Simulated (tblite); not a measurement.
**C2H5Al (SMILES [CH2]1[CH2][AlH]1) at GFN1-xTB**

Aim: a structure relaxation of C2H5Al. Input form: a Python script.

The results are computed with tblite 0.8.0.

10 further runs of the same task are left out: 10 set aside as unsound or not needed.

### Step 1. Starting point

The species is C2H5Al (8 atoms), meant as a singlet with charge 0. As SMILES, `[CH2]1[CH2][AlH]1`. Geometry: a GFN2-xTB relaxation, a rough one for these elements and not checked as a minimum. The run starts from this shape.

Bond lengths: C1–Al3 1.932 Å, C2–Al3 1.932 Å, C1–H4 1.090 Å, C1–H5 1.090 Å, C2–H6 1.090 Å, C2–H7 1.090 Å, Al3–H8 1.551 Å. Angles: C1–Al3–C2 51.2°, C1–Al3–H8 154.5°, C2–Al3–H8 154.3°, Al3–C1–H4 125.7°, Al3–C1–H5 124.5°, Al3–C2–H6 125.7°, Al3–C2–H7 124.4°, H4–C1–H5 107.6°, H6–C2–H7 107.6°. A long bond or contact: C1–C2 1.671 Å.

### Step 2. A structure relaxation at GFN1-xTB

File geom.xyz:

```xyz
8
start geometry
C     -0.771600     0.181250    -0.461870
C      0.789430     0.461690     0.062720
Al    -0.034380    -1.157910     0.719550
H     -0.827420     0.109780    -1.548100
H     -1.448110     0.976570    -0.148280
H      0.871100     1.401150     0.608840
H      1.490880     0.502120    -0.770740
H     -0.069910    -2.474650     1.537880
```

File job.py:

```python
# GFN1-xTB geometry optimisation
import json
import numpy as np
from tblite.interface import Calculator
from tblite.interface import symbols_to_numbers
from scipy.optimize import minimize

symbols = list(map(str, np.loadtxt("geom.xyz", skiprows=2, usecols=0, dtype=str, ndmin=1)))
numbers = np.array(symbols_to_numbers(symbols))
positions = np.loadtxt("geom.xyz", skiprows=2, usecols=(1, 2, 3), ndmin=2) / 0.52917721

calc = Calculator("GFN1-xTB", numbers, positions, charge=0, uhf=0)
calc.set("verbosity", 0)
calc.set("accuracy", 0.01)
last, frames, energies, grads = [None], [], [], []

def fun(x):
    calc.update(x.reshape(-1, 3))
    last[0] = calc.singlepoint(last[0])
    return float(last[0].get('energy')), last[0].get('gradient').ravel()

def show(x):
    e, g = fun(x)
    frames.append(x.reshape(-1, 3).tolist())
    energies.append(e)
    grads.append(g.reshape(-1, 3).tolist())
    print(f"{len(energies) - 1:4d} {e:16.9f} {np.abs(g).max():12.3e} {np.linalg.norm(g):12.3e}")

print("step      energy/Eh       max grad     grad norm")
show(positions.ravel())
opt = minimize(fun, positions.ravel(), jac=True, method="BFGS", callback=show, options={"gtol": 3e-05, "maxiter": 500})
print("converged:", opt.success, "-", opt.message)
fun(opt.x)
result = last[0]
final = opt.x.reshape(-1, 3)
print("final geometry (angstrom)")
for s, p in zip(symbols, final * 0.529177210903):
    print(f"{s:<2} {p[0]:12.6f} {p[1]:12.6f} {p[2]:12.6f}")
print(f"Energy: {result.get('energy') * 27.211386:.8f} eV")
eps = np.atleast_2d(result.get("orbital-energies")) * 27.211386
occ = np.atleast_2d(result.get("orbital-occupations"))
filled = occ.sum(axis=0) if eps.shape[0] == 1 else occ[0]
homo = np.nonzero(filled > 0.5)[0].max()
print("  MO   occupation   energy/eV")
for i in range(max(0, homo - 4), min(eps.shape[1], homo + 5)):
    print(f"{i + 1:4d} {filled[i]:10.4f} {eps[0, i]:12.4f}")
mu = result.get("dipole") * 2.541746
print(f"dipole: {np.linalg.norm(mu):.4f} D, components " + " ".join(f"{c:.4f}" for c in mu))
q = result.get("charges")
print("Charges:", " ".join(f"{s}{i + 1}={c:+.4f}" for i, (s, c) in enumerate(zip(symbols, q))))
out = {k: np.asarray(result.get(k)).tolist() for k in ("energy", "gradient", "charges", "dipole", "orbital-energies", "orbital-occupations")}
out.update(symbols=symbols, positions=(positions * 0.529177210903).tolist(), final=final.tolist(), frames=frames, step_energies=energies, grads=grads, success=bool(opt.success))
json.dump(out, open("results.json", "w"))
```

Launch:

```bash
python job.py
```

The log of the run:

```text
step      energy/Eh       max grad     grad norm
   0     -8.083067029    7.134e-03    1.534e-02
   1     -8.083252214    4.373e-03    9.415e-03
   2     -8.083392126    2.457e-03    4.720e-03
   3     -8.083414024    1.158e-03    3.160e-03
   4     -8.083426309    6.922e-04    1.702e-03
   5     -8.083430136    7.283e-04    1.660e-03
   6     -8.083436208    9.133e-04    1.721e-03
   7     -8.083442677    6.902e-04    1.507e-03
   8     -8.083444890    3.944e-04    1.028e-03
   9     -8.083446396    3.320e-04    8.281e-04
  10     -8.083447619    3.720e-04    9.335e-04
  11     -8.083449250    4.642e-04    9.434e-04
  12     -8.083450186    2.843e-04    5.605e-04
  13     -8.083450434    7.219e-05    1.624e-04
  14     -8.083450460    3.304e-05    6.999e-05
  15     -8.083450466    2.958e-05    6.018e-05
converged: True - Optimization terminated successfully.
final geometry (angstrom)
C     -0.778840     0.166422    -0.455630
C      0.796414     0.449175     0.073387
Al    -0.034266    -1.160665     0.721561
H     -0.817676     0.117102    -1.551278
H     -1.440998     0.986051    -0.147734
H      0.861843     1.407999     0.603264
H      1.484095     0.507047    -0.780333
H     -0.070583    -2.473130     1.536762
Energy: -219.96189085 eV
  MO   occupation   energy/eV
   4     2.0000     -13.9077
   5     2.0000     -12.9344
   6     2.0000     -12.5446
   7     2.0000     -11.3204
   8     2.0000      -9.7820
   9     0.0000      -6.4838
  10     0.0000      -3.8155
  11     0.0000      -2.9335
  12     0.0000      -2.4976
dipole: 1.5851 D, components -0.0446 -1.3462 0.8356
Charges: C1=-0.2095 C2=-0.2098 Al3=+0.3653 H4=+0.0345 H5=+0.0346 H6=+0.0345 H7=+0.0346 H8=-0.0842
```

Wall time 0.6 s (1 thread of Arm Neoverse V1, shared host); peak memory 0.086 GiB.

Step by step:

```
step  energy from the first frame kept (eV)  largest force (eV/Å)
   0                                 0.0000                0.4347
   1                                -0.0050                0.2898
   2                                -0.0088                0.1351
   3                                -0.0094                0.0642
   4                                -0.0098                0.0411
   5                                -0.0099                0.0443
   6                                -0.0100                0.0551
   7                                -0.0102                0.0406
   8                                -0.0103                0.0237
   9                                -0.0103                0.0201
  10                                -0.0104                0.0271
  11                                -0.0104                0.0310
  12                                -0.0104                0.0182
  13                                -0.0104                0.0044
  14                                -0.0104                0.0022
  15                                -0.0104                0.0020
```

After the run. Bond lengths: C1–Al3 1.924 Å, C2–Al3 1.924 Å, C1–H4 1.097 Å, C1–H5 1.098 Å, C2–H6 1.097 Å, C2–H7 1.098 Å, Al3–H8 1.545 Å. Angles: C1–Al3–C2 52.0°, C1–Al3–H8 154.1°, C2–Al3–H8 154.0°, Al3–C1–H4 126.4°, Al3–C1–H5 125.2°, Al3–C2–H6 126.4°, Al3–C2–H7 125.2°, H4–C1–H5 107.0°, H6–C2–H7 107.0°. A long bond or contact: C1–C2 1.686 Å.

### Step 3. Summary of results

At GFN1-xTB:

| quantity | value |
| --- | --- |
| total energy at the end | -8.08345 Eh |
| dipole moment | 1.59 D |
| HOMO energy | -9.78 eV |
| LUMO energy | -6.48 eV |
| HOMO–LUMO gap | 3.30 eV |

In words: At the final geometry: Bond lengths: C1–Al3 1.924 Å, C2–Al3 1.924 Å, C1–H4 1.097 Å, C1–H5 1.098 Å, C2–H6 1.097 Å, C2–H7 1.098 Å, Al3–H8 1.545 Å. Angles: C1–Al3–C2 52.0°, C1–Al3–H8 154.1°, C2–Al3–H8 154.0°, Al3–C1–H4 126.4°, Al3–C1–H5 125.2°, Al3–C2–H6 126.4°, Al3–C2–H7 125.2°, H4–C1–H5 107.0°, H6–C2–H7 107.0°. A long bond or contact: C1–C2 1.686 Å. The optimisation took 15 steps and changed the energy by -0.010 eV. Mulliken charges run from -0.21 on C2 to +0.37 on Al3.
